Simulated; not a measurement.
# C3H4FN: comparison of dispersion corrections from a Python script

Wanted for C3H4FN: a comparison of dispersion corrections. SMILES: C=N/C=C/F.

All numbers are computed with the Python package of the program. The levels of theory stand in the script.

### Step 1. Starting point

Bond lengths: C1–N2 1.290 Å, N2–C3 1.369 Å, C3–C4 1.333 Å, C4–F5 1.345 Å, C1–H6 1.104 Å, C1–H7 1.102 Å, C3–H8 1.088 Å, C4–H9 1.080 Å. Angles: C1–N2–C3 116.0°, N2–C1–H6 124.4°, N2–C1–H7 119.3°, H6–C1–H7 116.3°, N2–C3–C4 122.0°, N2–C3–H8 120.1°, C4–C3–H8 117.9°, C3–C4–F5 121.7°, C3–C4–H9 126.4°, F5–C4–H9 111.9°.

The script holds or builds the structure itself.

### Step 2. Script

Input file disp.py:

```python
"""Dispersion corrections for C3H4FN."""

import dft as az

BASIS = "def2-SVP"

geometry_ang = [
    ("C", (-1.8062, 0.0416, 0.0485)),
    ("N", (-0.6922, -0.6047, -0.0231)),
    ("C", (0.4448, 0.1569, -0.0007)),
    ("C", (1.6597, -0.3863, -0.068)),
    ("F", (2.7735, 0.3682, -0.0455)),
    ("H", (-1.8862, 1.1405, 0.1245)),
    ("H", (-2.7556, -0.5177, 0.035)),
    ("H", (0.3741, 1.2403, 0.074)),
    ("H", (1.8882, -1.4387, -0.1446)),
]
system = az.Crystal.molecule()
for symbol, xyz in geometry_ang:
    system = system.atom(symbol, xyz)

base = system.calculation().basis(gaussian=BASIS)
for name in ["b3lyp", "pbe0"]:
    for correction in ("d3bj", "d4"):
        data = base.functional(name, dispersion=correction).run(threads=1, backend="cpu").report
        print(f"{name:8s} {correction:5s} total {data['free_energy_ev']:.5f} eV, of which dispersion {1000 * data['dispersion']['energy']['ev']:.2f} meV")
```

### Step 3. Running it

Command:

```
> python disp.py
```

Output:

```text
b3lyp    d3bj  total -7376.09418 eV, of which dispersion -257.64 meV
b3lyp    d4    total -7376.06346 eV, of which dispersion -226.92 meV
pbe0     d3bj  total -7367.77176 eV, of which dispersion -127.51 meV
pbe0     d4    total -7367.76239 eV, of which dispersion -118.14 meV
```

Wall time 10 s (1 thread of Arm Neoverse V1, shared host); peak memory 0.22 GiB.

Lines on the test bed's own set-up are left out of the output.

### Step 4. Run by run

From the records of these 4 runs:

```csv
run,functional,dispersion,energy (eV),SCF cycles,CPU time (s)
1,b3lyp,d3bj,-7376.0942,17,2.4
2,b3lyp,d4,-7376.0635,17,2.4
3,pbe0,d3bj,-7367.7718,16,2.3
4,pbe0,d4,-7367.7624,16,2.3
```

Totals hang on method, basis and potentials, so only like runs compare.

### Step 5. Summary of results

| quantity | value |
| --- | --- |
| dispersion energy | -257.64 to -118.14 meV |
| runs compared | 4 |

In words: The dispersion term depends on the functional it is damped for, so it isn't a property of the molecule alone. All 4 runs converged, in 16 to 17 cycles. What to keep in mind:
- The geometry is a force-field or estimated start, not a minimum of this method, and the basis set is short of its limit. D4 holds the three-body term, and d3bj doesn't.
- b3lyp holds the VWN-RPA fit, as in Gaussian; the form of ORCA and Turbomole is b3lyp5.
